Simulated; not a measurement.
C₄H₇Cl, SMILES C=CC(C)Cl, a ranking of conformers

Computed with the program's Python interface.

`run_conformers.py`:
```python
# -*- coding: utf-8 -*-
import dft as az
from rdkit import Chem
from rdkit.Chem import AllChem

rd = Chem.AddHs(Chem.MolFromSmiles('C=CC(C)Cl'))
ids = list(AllChem.EmbedMultipleConfs(rd, numConfs=20, randomSeed=707, pruneRmsThresh=0.4))
field = [energy for _, energy in AllChem.MMFFOptimizeMoleculeConfs(rd)]
distinct = {round(e, 2): i for i, e in zip(ids, field)}
chosen = sorted(distinct.items())[:5]
found = []
for force_field, index in chosen:
    molecule = az.Crystal.molecule()
    for atom, xyz in zip(rd.GetAtoms(), rd.GetConformer(index).GetPositions()):
        molecule = molecule.atom(atom.GetSymbol(), xyz.round(5).tolist())
    base = molecule.calculation()
    base = base.basis(gaussian='def2-SVP')
    base = base.functional('pbe', dispersion='d4')
    found.append(base.run().report['free_energy_ev'])
print('conformer   MMFF (kcal/mol)   this level (eV)')
for (force_field, index), e in zip(chosen, found):
    print(f'{index:9d} {force_field - chosen[0][0]:17.2f} {(e - min(found)):17.3f}')
```

```console
$ python run_conformers.py
conformer   MMFF (kcal/mol)   this level (eV)
        1              0.00             0.000
        4              0.17             0.019
        3              1.92             0.020
```

The conformers keep their force-field geometries. Wall time of the script: 8.3 s on 1 thread of Arm Neoverse V2, on a shared host, peak memory 0.26 GiB.
